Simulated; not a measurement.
1,3-hydrogen shift

Start structure (C$_{2}$H$_{4}$OS, closed shell), relaxed at PBE0-D4/def2-TZVP:

H1  (-0.730, -1.900, -1.667)
S2  (0.379, -1.237, -1.301)
C3  (-0.477, -0.184, -0.134)
C4  (0.452, 0.728, 0.615)
O5  (-1.661, -0.229, 0.036)
H6  (-0.105, 1.595, 0.967)
H7  (1.299, 1.039, 0.002)
H8  (0.843, 0.187, 1.481)
(Å)

The step: C₂H₄OS ([CH3][C]([O])[SH]) → C₂H₄OS (CC(O)=S); bonds formed: H1–O5; bonds broken: H1–S2. Program: an electronic-structure code. Basis: def2-TZVPP and def2-QZVPP. Cores are frozen in the correlated methods. Extrapolation: Hartree–Fock as exp(−7.88 √X), correlation as X^−2.97. Energies below are by CCSD(T) at an estimated basis limit (MP2 extrapolated from triple and quadruple zeta, plus CCSD(T) − MP2 in triple zeta).

(1) What are the electronic barrier and the energy of the step, from the start structure to the end structure? (An estimate is asked for; the value comes from the calculation.)

The T1 diagnostic stays at or below 0.020.

## Answers

(1) Computed: Barrier 31.17 kcal/mol; step energy 1.58 kcal/mol (uphill); reverse barrier, their difference, 29.59 kcal/mol. Barrier and step energy count from the start structure, the reverse barrier from the end structure.

The saddle point: One imaginary mode of 1698i cm⁻¹.
```
 pair  start (Å)  saddle (Å)  end (Å)
H1–O5       2.56        1.34     0.97
H1–S2       1.34        1.63     2.53
```

Zero-point energy (harmonic, PBE0-D4): ZPE is 35.18 kcal/mol at the start and 33.62 kcal/mol at the saddle, so the barrier goes from 31.17 to 29.60 kcal/mol.

Labels in which every atom is bracketed show which atoms are joined, not bond orders.

For scale, one of the runs: CCSD(T)/def2-TZVPP, 191 basis functions, launched by `dft run in.yaml --threads 2 --pin off --events-out ev --progress --plain --max-ram 4352MiB`. Hardware: 2 CPU threads of an Intel Xeon Platinum 8488C, shared host. Wall time 35 s; peak host memory 2.1 GiB.
